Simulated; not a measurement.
Input file for the program: R-wB97M-V/def2-TZVPPD on SiH4 (SMILES [SiH4]) with ghost functions. Files ending in .json are basis or fitting sets from the Basis Set Exchange.

Input:
```yaml
crystal:
  periodic: [false, false, false]
  atoms:
    - {symbol: Si, position_ang: [-0.12315732, -0.18564680, -0.10546491]}
    - {symbol: H, position_ang: [-1.16259986, 0.76680909, 0.34192555]}
    - {symbol: H, position_ang: [-0.18361018, -0.31357874, -1.58152181]}
    - {symbol: H, position_ang: [-0.35964253, -1.51124081, 0.50651735]}
    - {symbol: H, position_ang: [1.21492303, 0.31392981, 0.27995126]}
basis:
  gaussian:
    orbitals: def2-TZVPPD.json
    ghost_atoms:
      - {symbol: C, position_ang: [0.33133159, -0.46492139, 3.53981160]}
      - {symbol: C, position_ang: [-0.12739557, 0.77466252, 3.45040976]}
      - {symbol: H, position_ang: [1.36871015, -0.70381235, 3.33950235]}
      - {symbol: H, position_ang: [-0.31215316, -1.29233475, 3.81275121]}
      - {symbol: H, position_ang: [-1.16560197, 1.01346144, 3.64621260]}
      - {symbol: H, position_ang: [0.51562121, 1.60100664, 3.17301105]}
hamiltonian:
  xc: {name: wB97M-V}
scf: {lower_state_search: off}
```

Program output:

```
WARN dft: RAYON_NUM_THREADS=1 ignored (pool sized by the plan → 1); use --threads N
Functional definition: wB97M-V
these checks for a lower state are left out or cut short: stability, starts, cluster_reference, orbital_swaps, neighbouring_geometries, increment
integrals: 0.21 GiB planned
1066 factors; their error is unknown
integrals: 0.24 GiB planned
370 factors; integrals over basis functions are off by at most 2.4e-5 eV
mean field: 1.66 GiB planned
mean field evaluation 1: about -7941.3979 eV, gradient 6.3e0 eV
mean field evaluation 2: about -7941.5335 eV, gradient 1.1e0 eV
mean field evaluation 4: about -7941.5471 eV, gradient 3.7e-1 eV
mean field evaluation 8: about -7941.5495 eV, gradient 3.9e-3 eV
mean field -7941.54948247 eV, -291.8465605053 hartree, gradient 2.2e-6 eV, S^2 0.000000; 0 other end points of the search recorded, 0 dependent functions left out
reference -7941.54953205 eV, -291.8465623274 hartree; 9, 9 occupied and 249, 249 virtual orbitals, 1066 factors
Total energy: -7941.54953205 eV, -291.8465623274 hartree
Checks for a lower state left out: stability, starts, cluster_reference, orbital_swaps, neighbouring_geometries, increment
```

Self-consistency was reached.

Cost: around 9 core-seconds (rough).
